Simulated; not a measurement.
Nudged elastic band run: BClFH3

Input file:

```yaml
crystal:
  periodic: [false, false, false]
  atoms:
    - { symbol: B, position_ang: [0.001544, 0.111134, 0.130662] }
    - { symbol: Cl, position_ang: [-0.012788, 0.63536, 1.858072] }
    - { symbol: H, position_ang: [1.048079, 0.168071, -0.426514] }
    - { symbol: H, position_ang: [-1.048895, 0.096474, -0.421702] }
    - { symbol: F, position_ang: [0.068653, -1.887406, 0.497868] }
    - { symbol: H, position_ang: [0.063706, -1.852833, 1.442315] }
basis:
  gaussian: { orbitals: "6-31G*" }
hamiltonian:
  xc: b3lyp
  dispersion: d4
neb:
  order_check: false
  images: 9
  f_tol: 0.05
  max_iterations: 60
  final_atoms:
    - { symbol: B, position_ang: [0.01601795, -0.26736473, -0.76204898] }
    - { symbol: Cl, position_ang: [0.01802022, -0.59571602, 3.59507456] }
    - { symbol: H, position_ang: [1.06129798, 0.08716605, -1.21559604] }
    - { symbol: H, position_ang: [-1.05693548, 0.02941124, -1.19162299] }
    - { symbol: F, position_ang: [0.05018415, -1.06044332, 0.30868962] }
    - { symbol: H, position_ang: [0.03171418, -0.92225321, 2.34620482] }
  initial_path:
    images:
      - { positions_ang: [[0.001544, 0.111134, 0.130662], [-0.012788, 0.63536, 1.858072], [1.048079, 0.168071, -0.426514], [-1.048895, 0.096474, -0.421702], [0.068653, -1.887406, 0.497868], [0.063706, -1.852833, 1.442315]] }
      - { positions_ang: [[0.00083594, 0.09001273, 0.10553627], [-0.01094557, 0.50451645, 1.92943725], [1.04424616, 0.13794455, -0.45903814], [-1.04552737, 0.07852863, -0.45550676], [0.06958598, -1.81703344, 0.49807701], [0.06210387, -1.72316891, 1.46219537]] }
      - { positions_ang: [[0.00012788, 0.06889146, 0.08041055], [-0.00910313, 0.3736729, 2.00080251], [1.04041331, 0.10781809, -0.49156229], [-1.04215975, 0.06058326, -0.48931152], [0.07051895, -1.74666089, 0.49828602], [0.06050174, -1.59350482, 1.48207573]] }
      - { positions_ang: [[-0.00058018, 0.04777018, 0.05528482], [-0.0072607, 0.24282935, 2.07216776], [1.03658047, 0.07769164, -0.52408643], [-1.03879212, 0.04263788, -0.52311628], [0.07145193, -1.67628833, 0.49849503], [0.05889961, -1.46384073, 1.5019561]] }
      - { positions_ang: [[-0.00128824, 0.02664891, 0.0301591], [-0.00541827, 0.11198581, 2.14353301], [1.03274762, 0.04756519, -0.55661057], [-1.0354245, 0.02469251, -0.55692104], [0.0723849, -1.60591577, 0.49870404], [0.05729748, -1.33417665, 1.52183646]] }
      - { positions_ang: [[-0.0019963, 0.00552764, 0.00503337], [-0.00357583, -0.01885774, 2.21489827], [1.02891478, 0.01743873, -0.58913471], [-1.03205687, 0.00674714, -0.5907258], [0.07331788, -1.53554321, 0.49891305], [0.05569535, -1.20451256, 1.54171683]] }
      - { positions_ang: [[0.00160655, -0.04905083, -0.1483831], [0.00074338, -0.1342294, 2.49093352], [1.03539142, 0.0313842, -0.71442698], [-1.0370326, 0.01127996, -0.71090524], [0.06869113, -1.44052323, 0.46086836], [0.05089912, -1.14806069, 1.70261443]] }
      - { positions_ang: [[0.0052094, -0.10362931, -0.30179957], [0.00506259, -0.24960105, 2.76696878], [1.04186806, 0.04532966, -0.83971924], [-1.04200832, 0.01581278, -0.83108467], [0.06406439, -1.34550326, 0.42282368], [0.04610288, -1.09160882, 1.86351203]] }
      - { positions_ang: [[0.00881225, -0.15820778, -0.45521604], [0.0093818, -0.36497271, 3.04300404], [1.0483447, 0.05927512, -0.96501151], [-1.04698404, 0.0203456, -0.95126411], [0.05943764, -1.25048328, 0.38477899], [0.04130665, -1.03515695, 2.02440963]] }
      - { positions_ang: [[0.0124151, -0.21278625, -0.60863251], [0.01370101, -0.48034437, 3.3190393], [1.05482134, 0.07322058, -1.09030377], [-1.05195976, 0.02487842, -1.07144355], [0.0548109, -1.1554633, 0.34673431], [0.03651042, -0.97870508, 2.18530722]] }
      - { positions_ang: [[0.01601795, -0.26736473, -0.76204898], [0.01802022, -0.59571602, 3.59507456], [1.06129798, 0.08716605, -1.21559604], [-1.05693548, 0.02941124, -1.19162299], [0.05018415, -1.06044332, 0.30868962], [0.03171418, -0.92225321, 2.34620482]] }
```

Launched with:

```bash
$ dft run input.yaml --threads 1 --pin off --max-ram 2048MiB --backend cpu --events-out ev --progress --plain --runs-dir out
```

Output, in part (warnings, iteration lines, the closing report on the highest movable image, with atoms numbered from 0):

```
NEB end point (image 0): max|allowed force component| = 1.653e-2 eV/Å (the criterion of neb.relax_end_points is 1.000e-2)
NEB end point (image 10): max|allowed force component| = 1.857e-2 eV/Å (the criterion of neb.relax_end_points is 1.000e-2)
NEB iter   1: max|band force component| = 4.477e0 eV/Å  barrier→ = 1.7041 eV  barrier← = 2.3462 eV  Δτ_max = 0.1990 Å  (252 SCF iters)
NEB iter   2: max|band force component| = 2.256e0 eV/Å  barrier→ = 0.7362 eV  barrier← = 1.3783 eV  Δτ_max = 0.1973 Å  (246 SCF iters)
NEB iter   3: max|band force component| = 1.747e0 eV/Å  barrier→ = 0.6381 eV  barrier← = 1.2801 eV  Δτ_max = 0.1946 Å  (241 SCF iters)
NEB iter   4: max|band force component| = 4.505e0 eV/Å  barrier→ = 0.7113 eV  barrier← = 1.3534 eV  Δτ_max = 0.0636 Å  (242 SCF iters)
NEB iter   5: max|band force component| = 2.196e0 eV/Å  barrier→ = 0.6215 eV  barrier← = 1.2636 eV  Δτ_max = 0.1000 Å  (232 SCF iters)
NEB iter   6: max|band force component| = 1.278e0 eV/Å  barrier→ = 0.4392 eV  barrier← = 1.0813 eV  Δτ_max = 0.0994 Å  (235 SCF iters)
NEB iter   7: max|band force component| = 1.045e0 eV/Å  barrier→ = 0.3277 eV  barrier← = 0.9698 eV  Δτ_max = 0.0989 Å  (218 SCF iters)
NEB iter   8: max|band force component| = 5.758e-1 eV/Å  barrier→ = 0.3059 eV  barrier← = 0.9479 eV  Δτ_max = 0.0992 Å  (215 SCF iters)
NEB iter   9: max|band force component| = 5.321e-1 eV/Å  barrier→ = 0.3173 eV  barrier← = 0.9593 eV  CI = image 2  Δτ_max = 0.0811 Å  (219 SCF iters)
NEB iter  10: max|band force component| = 3.719e-1 eV/Å  barrier→ = 0.3576 eV  barrier← = 0.9997 eV  CI = image 2  Δτ_max = 0.0882 Å  (215 SCF iters)
NEB iter  11: max|band force component| = 2.584e-1 eV/Å  barrier→ = 0.3731 eV  barrier← = 1.0152 eV  CI = image 2  Δτ_max = 0.0681 Å  (207 SCF iters)
NEB iter  12: max|band force component| = 9.559e-1 eV/Å  barrier→ = 0.3816 eV  barrier← = 1.0237 eV  CI = image 2  Δτ_max = 0.0346 Å  (197 SCF iters)
NEB iter  13: max|band force component| = 2.444e-1 eV/Å  barrier→ = 0.3850 eV  barrier← = 1.0271 eV  CI = image 2  Δτ_max = 0.0685 Å  (201 SCF iters)
NEB iter  14: max|band force component| = 1.044e0 eV/Å  barrier→ = 0.3852 eV  barrier← = 1.0273 eV  CI = image 2  Δτ_max = 0.0345 Å  (229 SCF iters)
NEB iter  15: max|band force component| = 2.475e-1 eV/Å  barrier→ = 0.3851 eV  barrier← = 1.0272 eV  CI = image 2  Δτ_max = 0.0538 Å  (198 SCF iters)
NEB iter  16: max|band force component| = 3.180e-2 eV/Å  barrier→ = 0.3850 eV  barrier← = 1.0271 eV  CI = image 2  Δτ_max = 0.0000 Å  (400 SCF iters)
Total energy: -15964.69891943 eV, -586.6918640275 hartree
Atom 0 at     0.011351    -0.216608     0.006158 Å, force     0.000073     0.004582    -0.003465 eV/Å
Atom 1 at    -0.000078     0.220551     2.022448 Å, force    -0.000345     0.007634     0.006067 eV/Å
Atom 2 at     1.051066     0.144738    -0.432997 Å, force    -0.001162    -0.001524     0.001574 eV/Å
Atom 3 at    -1.051278     0.075037    -0.429978 Å, force     0.001276    -0.001544     0.001942 eV/Å
Atom 4 at     0.061246    -1.702822     0.408055 Å, force     0.000253    -0.008316    -0.004486 eV/Å
Atom 5 at     0.047991    -1.250096     1.507014 Å, force    -0.000095    -0.000832    -0.001632 eV/Å
Dipole moment:     0.005770    -0.171946     0.039567 e Å
```

The run converged. A vibrational analysis at the climbing image gives one clearly imaginary mode, 941i cm⁻¹: a first-order saddle point. The orbitals stay closed-shell, which can raise the energy where a bond breaks towards radicals; this wasn't checked here.

Final band (atoms are numbered from 1 in the order of the input):

```csv
image,path coordinate (Å),energy (kJ/mol),B1–Cl2 (Å),F5–H6 (Å),B1–F5 (Å)
0,0.00,0.0,1.81,0.95,2.03
1,0.43,8.6,1.88,0.97,1.77
2,0.87,37.1,2.06,1.19,1.54
3,1.24,-6.1,2.32,1.57,1.40
4,1.61,-44.6,2.67,1.93,1.35
5,1.97,-56.9,2.98,2.23,1.34
6,2.34,-59.6,3.30,2.31,1.33
7,2.71,-60.4,3.60,2.18,1.33
8,3.08,-61.1,3.88,2.09,1.33
9,3.45,-61.7,4.15,2.06,1.33
10,3.81,-62.0,4.37,2.04,1.33
```

Run time: 3.8 min on 1 thread of Arm Neoverse V1, on a shared host, peak memory 0.1 GiB.
